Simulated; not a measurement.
OSi, SMILES `[O+]#[Si-]` (charge 0, multiplicity 1).

Cartesian coordinates (Å):
SMILES: [O+]#[Si-]
```xyz
2

O      0.7566     0.0000     0.0000
Si    -0.7566     0.0000     0.0000
```
Charge 0, multiplicity 1.

Frozen-core energies in cc-pVTZ from the program at a geometry from B3LYP-D3(BJ)/def2-TZVP; the HF reference has <S^2> = 0.00 and the T1 diagnostic is 0.027.

| level | energy (Ha) |
|---|---|
| HF | -363.83868 |
| MP2 | -364.17550 |
| CCSD | -364.17705 |
| CCSD(T) | -364.19482 |

Q: Estimate the energies of CCSDT and CCSDT(Q), and give each level's difference from CCSDT(Q).

A: 
```tsv
level	energy (Ha)	difference from CCSDT(Q) (mHa)
MP2	-364.17550	21.26
CCSD	-364.17705	19.72
CCSD(T)	-364.19482	1.95
CCSDT	-364.19505	1.72
CCSDT(Q)	-364.19677	0.00
```
